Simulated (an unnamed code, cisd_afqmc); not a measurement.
System: CS$_{2}$, charge 0, singlet. CS2 (methanedithione, SMILES S=C=S).
B3LYP-D3(BJ)/def2-TZVP minimum from the unnamed code:
```
C
S 1 1.5527
S 1 1.5527 2 180.00
```

Atomisation energy term by term, kcal/mol (programs: unnamed code, cisd_afqmc). UHF or UKS for unpaired electrons; spin-orbit terms are left out. Cores are frozen in correlated methods. Rows without X2C or -DK are non-relativistic. AFQMC/CISD: phaseless, guided by CISD from CCSD amplitudes; bars are statistical, one sigma. Outlying blocks are dropped, and bars are widened where a walk drifts. Over all cases where full CI ran beside it in this data, AFQMC minus full CI had a median of +0.1 mEh and passed +0.4 mEh in a tenth of the cases. CBS(X,Y): correlation extrapolated as X^-3, Hartree-Fock from the larger set (Q,5: extrapolated as (X+1)exp(-9√X)). A bracket is a step between two methods taken in the basis named. '+ core + X2C': CCSD(T) terms for core correlation (cc-pwCVTZ, 1s frozen past Ne) and scalar relativity (cc-pVTZ-DK).

```json
[
 {"term": "Hartree-Fock", "basis": "CBS(cc-pV(Q+d)Z,cc-pV(5+d)Z)", "kcal/mol": "164.57"},
 {"term": "CCSD correlation", "basis": "CBS(cc-pV(Q+d)Z,cc-pV(5+d)Z)", "kcal/mol": "98.21"},
 {"term": "(T)", "basis": "CBS(cc-pV(Q+d)Z,cc-pV(5+d)Z)", "kcal/mol": "16.00"},
 {"term": "CCSDT(Q) - CCSD(T)", "basis": "cc-pV(T+d)Z", "kcal/mol": "0.79"},
 {"term": "core correlation", "basis": "cc-pwCVTZ", "kcal/mol": "1.79"},
 {"term": "scalar relativity", "basis": "X2C, cc-pVTZ-DK", "kcal/mol": "-0.59"},
 {"term": "minus zero-point energy", "basis": "B3LYP-D3(BJ)/def2-TZVP, harmonic", "kcal/mol": "-4.37"},
 {"term": "sum: D0", "basis": "", "kcal/mol": "276.4"}
]
```

The step beyond CCSD(T) by other levels: AFQMC/CISD in cc-pV(D+d)Z 0.70 ± 0.28; CCSDT(Q) in cc-pV(D+d)Z 1.08; AFQMC/CISD in cc-pV(T+d)Z 1.22 ± 0.64 kcal/mol.
